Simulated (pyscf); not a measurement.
A first-order saddle from PySCF, ωB97X-D3(BJ)/def2-SVP:

```xyz
13

Bi    -1.5785    -0.6604    -0.5325
O     -1.2936    -1.1586     1.6412
O     -0.1680    -2.2162    -0.5960
O     -0.1945     0.5219    -1.5856
H     -0.4994    -1.7100     1.7042
H      0.3541    -2.1910    -1.4085
H      0.7211     0.2796    -1.3927
O     -1.2507     1.0572     1.0312
Si    -0.1772     2.3215     0.8231
H     -1.1415     0.0835     1.6654
H     -0.1589     3.1216     2.0847
H      1.2184     1.8401     0.5906
H     -0.6217     3.1969    -0.2908
```
Charge 0, spin multiplicity 1.

Surface: singlet, charge 0. Lowest wavenumbers (cm⁻¹): 852i, 49, 99, 112, 174.

Problem. Name the species on either side of this saddle.

Solution. HO–Bi(OH)–OH + HO–SiH₃ ⇌ HO–Bi(OH)–O–SiH₃ + H₂O, a four-centre exchange read from left to right: Bi–O, H–O broken and Bi–O, H–O formed. At ωB97M-D3(BJ)/def2-TZVP it lies +10.0 kJ/mol from the left side and +25.8 kJ/mol from the right (each side as separated species at their lowest minima found). On the reactant side the descent ends in a bound adduct, 50.1 kJ/mol under the separated species and 48.7 kJ/mol under the saddle at ωB97X-D3(BJ)/def2-TZVP. On the product side the descent ends in an adduct with a Bi–O contact, 52.8 kJ/mol under the separated species and 76.6 kJ/mol under the saddle at ωB97X-D3(BJ)/def2-TZVP. What is counted as broken (Bi–O) persists as a longer contact in the product adduct; parting that adduct is a step of its own. At ωB97X-D3(BJ)/def2-TZVP the barrier from the zero used here is -1.3 kJ/mol. One saddle was located; it need not be the lowest between these sides. Elements past Kr carry the def2 core potentials, without spin-orbit coupling.
